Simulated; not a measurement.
Someone proposes this structure and relaxes it. BH3 (intended: SMILES B), bond B1-H2 stretched by 0.9 A.

```xyz
4

B      0.2178     0.0148     0.0548
H     -1.7793    -0.1222    -0.4481
H      0.6240    -0.5562     0.9843
H      0.9374     0.6635    -0.5911
```
Charge 0, spin multiplicity 1.

**Question.** What does the optimisation end at, by PBE-D3(BJ)/def2-TZVP, restricted?

**Answer.** After 7 energy evaluations the energy has fallen by 62.7 kcal/mol and the intended bonds are there. Against the start: Newly counted as bonds: B1–H2 (2.06 → 1.20 Å). The end point (D3h): minimum.

Final geometry:
```xyz
4

B      0.0000     0.0000     0.0000
H     -1.1606    -0.0797    -0.2924
H      0.4190    -0.5884     0.9576
H      0.7416     0.6680    -0.6653
```

Bonds are judged by distance (1.2 times the sum of covalent radii, 1.32 for bridging hydrogen, 1.5 where pieces are held stiffly; atoms across a flat four-ring of two O, N, S or halogen bridges, and doubly bridged s-block atoms, are not joined).
